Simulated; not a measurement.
Reaction (substitution at a C–N bond): `CC(N)(S)S` + H–F → `CC(F)(S)S` + NH₃

Calculated with an electronic-structure code (gas phase, PBE0-D4/def2-TZVP geometries, no zero-point term in ΔE). CBS: MP2 limit from def2 TZ/QZ plus the TZ coupled-cluster correction, frozen cores. This one scheme is used for every species. Functionals use def2-TZVPP. B3LYP here is the variant with VWN-RPA as its local correlation; programs differ in this. One conformer a species, not always the lowest.

Task: Is it downhill or uphill in electronic energy at CCSD(T)/CBS, and by how much? (Estimate.)

Result: The calculation gave: Uphill: ΔE = +17.0 kJ/mol.

Task: What do these levels give: PBE-D4, r2SCAN-D4, ωB97X-V, ωB97M-V, r2SCAN, PBE0, B3LYP, CCSD(T)/def2-TZVPP, HF/def2-QZVPP, HF/CBS(def2), MP2/CBS(def2), CCSD/CBS(def2)? (An estimate is asked.)

Result: Computed: PBE-D4 5.0, r2SCAN-D4 0.3, ωB97X-V 4.0, ωB97M-V 5.0, r2SCAN -1.2, PBE0 5.5, B3LYP -5.5, CCSD(T)/def2-TZVPP 15.3, HF/def2-QZVPP -3.0, HF/CBS(def2) -3.0, MP2/CBS(def2) 27.7, CCSD/CBS(def2) 15.2 kJ/mol.

Largest T1 diagnostic among the species: 0.012.

The D4 term adds +9.4 kJ/mol with B3LYP and +5.0 kJ/mol with PBE0; it sums over pairs of atoms, weighted by their polarisabilities, and B3LYP, whose exchange is more repulsive, gets the larger term. From PBE to PBE0 (25 % exact exchange), in def2-TZVPP and without D4, ΔE moves by +6.4 kJ/mol.

Wall-clock times of runs on species here (2 to 12 atoms): B97M-V/def2-TZVPP single point (2 runs), 0.45 to 1.2 s each on 2 threads; CCSD(T)/def2-TZVPP single point (4 runs), 0.25 s to 4 min each on 2 to 4 threads. They ran on various AMD EPYC, Arm Neoverse and Intel Xeon processors (where recorded). Some hosts were shared, and the program was a development build.
